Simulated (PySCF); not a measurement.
PySCF job for dichloromethane (CH2Cl2), SMILES ClCCl, HF/def2-TZVPD. Geometry: PBE0-D3(BJ)/def2-TZVP.

```python
import numpy as np
from pyscf import gto, scf, dft, lo
from pyscf.data import radii
from pyscf.prop.polarizability import rks as pol

mol = gto.M(
    atom='''
    Cl   -1.46880418   -0.00000000    0.21462803
    C     0.00000000    0.00000000   -0.75927680
    Cl    1.46880418   -0.00000000    0.21462803
    H     0.00000000    0.89701829   -1.37084619
    H     0.00000000   -0.89701830   -1.37084620
    ''',
    basis='def2-TZVPD',
    charge=0,
    spin=0,
    symmetry=True,
    max_memory=1600,
    verbose=4,
)
mf = scf.RHF(mol).density_fit(auxbasis='def2-universal-jkfit')
mf.conv_tol = 1e-10
mf.max_cycle = 100
mf.kernel()
mf.analyze()

# [left out here: the lines that compute and print the populations, bond orders and multipoles]
```

Program output:

```
PySCF version 2.14.0

[INPUT] verbose = 4
[INPUT] num. atoms = 5
[INPUT] num. electrons = 42
[INPUT] charge = 0
[INPUT] spin (= nelec alpha-beta = 2S) = 0
[INPUT] symmetry True subgroup None
[INPUT] Mole.unit = angstrom
[INPUT] Symbol           X                Y                Z      unit          X                Y                Z       unit  Magmom
[INPUT]  1 Cl    -1.468804180000   0.000000000000   0.214628030000 AA   -2.775637630816   0.000000000000   0.405588195355 Bohr   0.0
[INPUT]  2 C      0.000000000000   0.000000000000  -0.759276800000 AA    0.000000000000   0.000000000000  -1.434825204736 Bohr   0.0
[INPUT]  3 Cl     1.468804180000   0.000000000000   0.214628030000 AA    2.775637630816   0.000000000000   0.405588195355 Bohr   0.0
[INPUT]  4 H      0.000000000000   0.897018290000  -1.370846190000 AA    0.000000000000   1.695118896826  -2.590523858003 Bohr   0.0
[INPUT]  5 H      0.000000000000  -0.897018300000  -1.370846200000 AA    0.000000000000  -1.695118915723  -2.590523876901 Bohr   0.0

nuclear repulsion = 134.836416776318
point group symmetry = C2v
symmetry origin: [ 0.00000000e+00 -4.49934793e-10 -7.64889146e-09]
symmetry axis x: [1. 0. 0.]
symmetry axis y: [ 0.00000000e+00 -1.00000000e+00  3.16106019e-09]
symmetry axis z: [ 0.00000000e+00 -3.16105997e-09 -1.00000000e+00]
num. orbitals of irrep A1 = 55
num. orbitals of irrep A2 = 21
num. orbitals of irrep B1 = 41
num. orbitals of irrep B2 = 30
number of shells = 55
number of NR pGTOs = 218
number of NR cGTOs = 147
basis = def2-TZVPD
ecp = {}


[settings echo left out]
init E= -958.344441917545
HOMO (B2) = -0.341672605066071  LUMO (A1) = 0.0317553546166991  gap/eV = 10.16149
cycle= 1 E= -957.977869833744  delta_E= 0.367  |g|= 0.526  |ddm|= 1.51
HOMO (B1) = -0.449377927538251  LUMO (A1) = 0.042765240428704  gap/eV = 13.39190
cycle= 2 E= -958.029489875625  delta_E= -0.0516  |g|= 0.383  |ddm|= 0.705
HOMO (B2) = -0.444847064860424  LUMO (A1) = 0.0644737899289125  gap/eV = 13.85933
cycle= 3 E= -958.062481515115  delta_E= -0.033  |g|= 0.0405  |ddm|= 0.245
HOMO (B2) = -0.445086347003816  LUMO (A1) = 0.0642970853879746  gap/eV = 13.86103
cycle= 4 E= -958.063544572864  delta_E= -0.00106  |g|= 0.0112  |ddm|= 0.0753
HOMO (B2) = -0.445063843140566  LUMO (A1) = 0.064407284044304  gap/eV = 13.86342
cycle= 5 E= -958.063646234967  delta_E= -0.000102  |g|= 0.00365  |ddm|= 0.0263
HOMO (B2) = -0.445451067694295  LUMO (A1) = 0.0643108296339478  gap/eV = 13.87133
cycle= 6 E= -958.063656684829  delta_E= -1.04e-05  |g|= 0.00119  |ddm|= 0.00754
HOMO (B2) = -0.445378301515715  LUMO (A1) = 0.06430603065112  gap/eV = 13.86922
cycle= 7 E= -958.063657572062  delta_E= -8.87e-07  |g|= 0.000282  |ddm|= 0.00218
HOMO (B2) = -0.445391030332175  LUMO (A1) = 0.0642965673350919  gap/eV = 13.86931
cycle= 8 E= -958.063657630466  delta_E= -5.84e-08  |g|= 5.94e-05  |ddm|= 0.000604
HOMO (B2) = -0.445385897949235  LUMO (A1) = 0.0642969794147035  gap/eV = 13.86918
cycle= 9 E= -958.063657632954  delta_E= -2.49e-09  |g|= 1.45e-05  |ddm|= 0.000126
HOMO (B2) = -0.445387416168533  LUMO (A1) = 0.0642968951246183  gap/eV = 13.86922
cycle= 10 E= -958.06365763313  delta_E= -1.76e-10  |g|= 4.47e-06  |ddm|= 3.51e-05
HOMO (B2) = -0.445386779219625  LUMO (A1) = 0.0642969275018928  gap/eV = 13.86920
cycle= 11 E= -958.063657633152  delta_E= -2.23e-11  |g|= 1.35e-06  |ddm|= 1.06e-05
HOMO (B2) = -0.44538695923228  LUMO (A1) = 0.0642969345010384  gap/eV = 13.86921
Extra cycle  E= -958.063657633151  delta_E= 9.09e-13  |g|= 6.02e-07  |ddm|= 2.14e-06
converged SCF energy = -958.063657633151
**** SCF Summaries ****
Total Energy =                        -958.063657633151024
Nuclear Repulsion Energy =             134.836416776318202
One-electron Energy =                -1591.078002121959798
Two-electron Energy =                  498.177927712490600
Two-electron Coulomb Energy =          559.202649165080743
DFT Exchange-Correlation Energy =      -61.024721452590143
HOMO-LUMO gap [eV] =                    13.869205180553996
Wave-function symmetry = A1
occupancy for each irrep:     A1   A2   B1   B2
                               9    2    7    3
**** MO energy ****
MO #1 (A1 #1), energy= -104.846744756247 occ= 2
MO #2 (B1 #1), energy= -104.846744246615 occ= 2
MO #3 (A1 #2), energy= -11.3629308363751 occ= 2
MO #4 (B1 #2), energy= -10.5747970932488 occ= 2
MO #5 (A1 #3), energy= -10.5747891318213 occ= 2
MO #6 (B1 #3), energy= -8.04177104734838 occ= 2
MO #7 (A1 #4), energy= -8.04177039025622 occ= 2
MO #8 (A1 #5), energy= -8.04012701655079 occ= 2
MO #9 (B1 #4), energy= -8.04012467579143 occ= 2
MO #10 (A2 #1), energy= -8.04004075230024 occ= 2
MO #11 (B2 #1), energy= -8.04003781907365 occ= 2
MO #12 (A1 #6), energy= -1.19530311132371 occ= 2
MO #13 (B1 #5), energy= -1.09819700845432 occ= 2
MO #14 (A1 #7), energy= -0.894921839727896 occ= 2
MO #15 (B2 #2), energy= -0.676978461304733 occ= 2
MO #16 (A1 #8), energy= -0.61857221519131 occ= 2
MO #17 (B1 #6), energy= -0.588026281292432 occ= 2
[...]
MO #119 (A2 #17), energy= 2.86061143776681 occ= 0
MO #120 (B2 #25), energy= 2.93050030951875 occ= 0
MO #121 (A1 #45), energy= 2.97104665612905 occ= 0
MO #122 (B2 #26), energy= 3.06872039874886 occ= 0
MO #123 (A2 #18), energy= 3.2215175522648 occ= 0
MO #124 (A1 #46), energy= 3.28709533180324 occ= 0
MO #125 (B1 #35), energy= 3.36381012450968 occ= 0
MO #126 (A1 #47), energy= 3.42556957393157 occ= 0
MO #127 (A2 #19), energy= 3.48015734174451 occ= 0
MO #128 (A1 #48), energy= 3.55406963254467 occ= 0
MO #129 (B2 #27), energy= 3.70500268610388 occ= 0
MO #130 (A2 #20), energy= 3.78531782504738 occ= 0
MO #131 (B1 #36), energy= 3.82284296705025 occ= 0
MO #132 (B1 #37), energy= 3.98995880755091 occ= 0
MO #133 (A1 #49), energy= 4.01893443659527 occ= 0
MO #134 (B2 #28), energy= 4.0323537003941 occ= 0
MO #135 (B1 #38), energy= 4.4894609067565 occ= 0
MO #136 (A1 #50), energy= 4.57344008540078 occ= 0
MO #137 (B2 #29), energy= 4.61707426358827 occ= 0
MO #138 (A1 #51), energy= 4.86957974010176 occ= 0
MO #139 (B1 #39), energy= 11.6211138100884 occ= 0
MO #140 (B2 #30), energy= 11.6445181229447 occ= 0
MO #141 (A2 #21), energy= 11.7596675205065 occ= 0
MO #142 (A1 #52), energy= 11.7650176158456 occ= 0
MO #143 (B1 #40), energy= 12.0699825922498 occ= 0
MO #144 (A1 #53), energy= 12.1189349639191 occ= 0
MO #145 (A1 #54), energy= 23.170866601863 occ= 0
MO #146 (B1 #41), energy= 26.6360779217673 occ= 0
MO #147 (A1 #55), energy= 26.7618717103125 occ= 0
 ** Mulliken pop on meta-lowdin orthogonal AOs  **
 ** Mulliken pop  **
pop of  0 Cl 1s           2.00000
pop of  0 Cl 2s           1.99994
pop of  0 Cl 3s           1.86875
pop of  0 Cl 4s           0.00268
pop of  0 Cl 5s           0.00031
pop of  0 Cl 6s           0.00018
pop of  0 Cl 2px          1.99999
pop of  0 Cl 2py          2.00000
pop of  0 Cl 2pz          1.99999
pop of  0 Cl 3px          1.45134
pop of  0 Cl 3py          1.98323
pop of  0 Cl 3pz          1.75445
pop of  0 Cl 4px          0.00346
pop of  0 Cl 4py          0.00317
pop of  0 Cl 4pz          0.00302
pop of  0 Cl 5px          0.00014
pop of  0 Cl 5py          0.00034
pop of  0 Cl 5pz          0.00034
pop of  0 Cl 6px          0.00019
pop of  0 Cl 6py          0.00007
pop of  0 Cl 6pz          0.00023
pop of  0 Cl 7px          0.00009
pop of  0 Cl 7py          0.00006
pop of  0 Cl 7pz          0.00013
pop of  0 Cl 3dxy         0.00062
pop of  0 Cl 3dyz         0.00061
pop of  0 Cl 3dz^2        0.00101
pop of  0 Cl 3dxz         0.00929
pop of  0 Cl 3dx2-y2      0.00580
pop of  0 Cl 4dxy         0.00047
pop of  0 Cl 4dyz         0.00015
pop of  0 Cl 4dz^2        0.00040
pop of  0 Cl 4dxz         0.00010
pop of  0 Cl 4dx2-y2      0.00010
pop of  0 Cl 5dxy         0.00013
pop of  0 Cl 5dyz         0.00005
pop of  0 Cl 5dz^2        0.00009
pop of  0 Cl 5dxz         0.00025
pop of  0 Cl 5dx2-y2      0.00012
pop of  0 Cl 4f-3         0.00009
pop of  0 Cl 4f-2         0.00011
pop of  0 Cl 4f-1         0.00001
pop of  0 Cl 4f+0         0.00016
pop of  0 Cl 4f+1         0.00021
pop of  0 Cl 4f+2         0.00040
pop of  0 Cl 4f+3         0.00020
pop of  1 C 1s            1.99999
pop of  1 C 2s            1.06984
pop of  1 C 3s            0.00369
pop of  1 C 4s            0.00273
pop of  1 C 5s            0.00005
pop of  1 C 6s            0.00050
pop of  1 C 2px           0.82677
pop of  1 C 2py           1.17931
pop of  1 C 2pz           0.97539
pop of  1 C 3px           0.00226
pop of  1 C 3py           0.00320
pop of  1 C 3pz           0.00240
pop of  1 C 4px           0.00190
pop of  1 C 4py           0.00123
pop of  1 C 4pz           0.00143
pop of  1 C 3dxy          0.00225
pop of  1 C 3dyz          0.00355
pop of  1 C 3dz^2         0.00220
pop of  1 C 3dxz          0.00681
pop of  1 C 3dx2-y2       0.00462
pop of  1 C 4dxy          0.00001
pop of  1 C 4dyz          0.00037
pop of  1 C 4dz^2         0.00001
pop of  1 C 4dxz          0.00006
pop of  1 C 4dx2-y2       0.00043
pop of  1 C 5dxy          0.00011
pop of  1 C 5dyz          0.00003
pop of  1 C 5dz^2         0.00041
pop of  1 C 5dxz          0.00021
pop of  1 C 5dx2-y2       0.00014
pop of  1 C 4f-3          0.00002
pop of  1 C 4f-2          0.00007
pop of  1 C 4f-1          0.00005
pop of  1 C 4f+0          0.00005
pop of  1 C 4f+1          0.00012
pop of  1 C 4f+2          0.00342
pop of  1 C 4f+3          0.00024
pop of  2 Cl 1s           2.00000
pop of  2 Cl 2s           1.99994
pop of  2 Cl 3s           1.86875
pop of  2 Cl 4s           0.00268
pop of  2 Cl 5s           0.00031
pop of  2 Cl 6s           0.00018
pop of  2 Cl 2px          1.99999
pop of  2 Cl 2py          2.00000
pop of  2 Cl 2pz          1.99999
pop of  2 Cl 3px          1.45134
pop of  2 Cl 3py          1.98323
pop of  2 Cl 3pz          1.75445
pop of  2 Cl 4px          0.00346
pop of  2 Cl 4py          0.00317
pop of  2 Cl 4pz          0.00302
pop of  2 Cl 5px          0.00014
pop of  2 Cl 5py          0.00034
pop of  2 Cl 5pz          0.00034
pop of  2 Cl 6px          0.00019
pop of  2 Cl 6py          0.00007
pop of  2 Cl 6pz          0.00023
pop of  2 Cl 7px          0.00009
pop of  2 Cl 7py          0.00006
pop of  2 Cl 7pz          0.00013
pop of  2 Cl 3dxy         0.00062
pop of  2 Cl 3dyz         0.00061
pop of  2 Cl 3dz^2        0.00101
pop of  2 Cl 3dxz         0.00929
pop of  2 Cl 3dx2-y2      0.00580
pop of  2 Cl 4dxy         0.00047
pop of  2 Cl 4dyz         0.00015
pop of  2 Cl 4dz^2        0.00040
pop of  2 Cl 4dxz         0.00010
pop of  2 Cl 4dx2-y2      0.00010
pop of  2 Cl 5dxy         0.00013
pop of  2 Cl 5dyz         0.00005
pop of  2 Cl 5dz^2        0.00009
pop of  2 Cl 5dxz         0.00025
pop of  2 Cl 5dx2-y2      0.00012
pop of  2 Cl 4f-3         0.00009
pop of  2 Cl 4f-2         0.00011
pop of  2 Cl 4f-1         0.00001
pop of  2 Cl 4f+0         0.00016
pop of  2 Cl 4f+1         0.00021
pop of  2 Cl 4f+2         0.00040
pop of  2 Cl 4f+3         0.00020
pop of  3 H 1s            0.84507
pop of  3 H 2s            0.00615
pop of  3 H 3s            0.00283
pop of  3 H 2px           0.00076
pop of  3 H 2py           0.00163
pop of  3 H 2pz           0.00101
pop of  3 H 3px           0.00095
pop of  3 H 3py           0.00059
pop of  3 H 3pz           0.00063
pop of  4 H 1s            0.84507
pop of  4 H 2s            0.00615
pop of  4 H 3s            0.00283
pop of  4 H 2px           0.00076
pop of  4 H 2py           0.00163
pop of  4 H 2pz           0.00101
pop of  4 H 3px           0.00095
pop of  4 H 3py           0.00059
pop of  4 H 3pz           0.00063
 [note: PySCF takes these on meta-Lowdin orbitals]
 ** Mulliken atomic charges  **
charge of    0Cl =     -0.09247
charge of    1C =     -0.09583
charge of    2Cl =     -0.09247
charge of    3H =      0.14039
charge of    4H =      0.14039
Dipole moment(X, Y, Z, Debye): -0.00000, -0.00000, -1.79416
Mulliken charges [-0.271   0.3039 -0.271   0.119   0.119 ] spin [0. 0. 0. 0. 0.]
lowdin charges [ 0.4825 -1.0042  0.4825  0.0196  0.0196] spin [0. 0. 0. 0. 0.]
meta_lowdin charges [-0.0925 -0.0958 -0.0925  0.1404  0.1404] spin [0. 0. 0. 0. 0.]
IAO charges [-0.0796 -0.1922 -0.0796  0.1757  0.1757] spin [0. 0. 0. 0. 0.]
bond order Cl1-C2: Mayer 0.737, Wiberg (Lowdin) 2.132
bond order Cl1-Cl3: Mayer 0.029, Wiberg (Lowdin) 0.357
bond order C2-Cl3: Mayer 0.737, Wiberg (Lowdin) 2.132
bond order Cl1-H4: Mayer 0.034, Wiberg (Lowdin) 0.178
bond order C2-H4: Mayer 1.000, Wiberg (Lowdin) 0.926
bond order Cl3-H4: Mayer 0.034, Wiberg (Lowdin) 0.178
bond order Cl1-H5: Mayer 0.034, Wiberg (Lowdin) 0.178
bond order C2-H5: Mayer 1.000, Wiberg (Lowdin) 0.926
bond order Cl3-H5: Mayer 0.034, Wiberg (Lowdin) 0.178
bond order H4-H5: Mayer 0.006, Wiberg (Lowdin) 0.107
dipole / D [-0.     -0.     -1.7942] traceless quadrupole (Buckingham) / D A [[-3.6686  0.      0.    ]
 [ 0.      0.5939  0.    ]
 [ 0.      0.      3.0748]]
ESP charges [-0.027  -0.5316 -0.027   0.2928  0.2928]
Isotropic polarizability 41.0589860882
Polarizability anisotropy 16.3910873384
```

Self-consistency was reached.

Cost: roughly 6 core-seconds.
